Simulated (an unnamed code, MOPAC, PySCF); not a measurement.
Reaction (SMILES): Brc1ccco1 [2-bromofuran] -> Br atom + [c]1ccco1 (the Br-C bond breaks)

Property: bond dissociation energy (enthalpy at 298 K), in kcal/mol. Conventions: no dispersion term unless named; non-relativistic; open shells spin-unrestricted; LANL2DZ with its own core potentials from Na on; 6-31G* and kin with 6d, 5d where marked; valence correlation only (noble-gas shells and the d and f shells of earlier blocks); spin-orbit terms left out. First-principles rows: single points at B3LYP-D3(BJ) geometries (unnamed code), with unscaled harmonic terms from B3LYP/6-31G* (LANL2DZ past Ar) (unnamed code) at its own minima. Semi-empirical rows: MOPAC heats of formation at their own minima for 298 K. A UHF reference is markedly spin-contaminated in at least one set, which strains HF and MP2. The Hartree-Fock reference of Brc1ccco1 is unstable towards a lower, spin-broken solution.

| level | program | bond dissociation energy (enthalpy at 298 K) (kcal/mol) |
|---|---|---|
| AM1 | MOPAC | 84.3 |
| MNDO | MOPAC | 88.5 |
| HF/3-21G | unnamed code | 51.3 |
| PBE/LANL2DZ | unnamed code | 81.9 |
| BLYP/6-31G* | unnamed code | 84.1 |
| BP86/6-31G* with LANL2DZ past Ar (5d) | PySCF | 79.3 |
| B3LYP/6-31G* | unnamed code | 84.1 |
| B3LYP/6-31G** | unnamed code | 84.1 |
| B3LYP/6-31G* with LANL2DZ past Ar | unnamed code | 74.1 |
| PBE0/6-31G* | unnamed code | 87.9 |
| PBE0/6-31G* with LANL2DZ past Ar | unnamed code | 78.1 |
| MP2/3-21G | unnamed code | 90.4 |
| MP2/LANL2DZ | unnamed code | 82.7 |
| MP2/6-31G* with LANL2DZ past Ar | unnamed code | 87.1 |
| B3LYP-D3(BJ)/def2-TZVPD | unnamed code + dftd3 | 87.0 |
| wB97X-V/def2-TZVPD | unnamed code | 90.1 |

No value to compare with is used here. The 14 habitual levels span 51.3 (HF/3-21G) to 90.4 kcal/mol (MP2/3-21G); wB97X-V/def2-TZVPD gives 90.1.

The levels are drawn from those run, B3LYP/6-31G* more often than the rest, none by its result; left out are runs that failed, that the program found above a lower state of the same kind, or whose <S^2> lies over 0.5 above the pure value.
